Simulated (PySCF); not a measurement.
Molecule: Isoxazole (c1cnoc1, C3H3NO).

Cartesian coordinates in Å; atom numbers follow the order of the lines, from 1:
```xyz
8

C     0.750   -0.208    0.103
C    -0.448   -0.924    0.373
N    -1.510   -0.228    0.061
O    -1.048    0.959   -0.420
C     0.284    0.970   -0.395
H     1.780   -0.519    0.254
H    -0.571   -1.926    0.784
H     0.764    1.876   -0.760
```

Geometry PBE0-D3(BJ)/def2-SVP throughout; GIAO in PySCF 2.14.0 with density-fitted response routines, gas phase, one conformer, non-relativistic; equivalent atoms averaged; basis pcSseg-2.

For orientation, BP86 gives these absolute shieldings σ: C5 17.6, C2 27.1, C1 69.6, N3 -155.9, O4 -88.7, H8 22.82, H7 23.13, H6 24.82 ppm.

A run gave: C5 14.1, C2 23.8, C1 72.6, N3 -160.2, O4 -69.5, H8 22.82, H7 23.02, H6 24.80 ppm (absolute shieldings σ).

Which functional was used in that run?
A. wB97X-D
B. PBE0
C. LC-wPBE
D. WP04

## Answers

C. O4 tells them apart best: LC-wPBE gives -69.5, PBE0 gives -84.9, WP04 gives -90.5, wB97X-D gives -82.4 ppm.

Cost: 5 timed runs behind this (inputs of 8 atoms) needed 14 to 40 s of wall time each (median 24 s), on one thread of Intel Xeon Platinum 8488C (where recorded). Some hosts were shared with other jobs, which can slow a run.
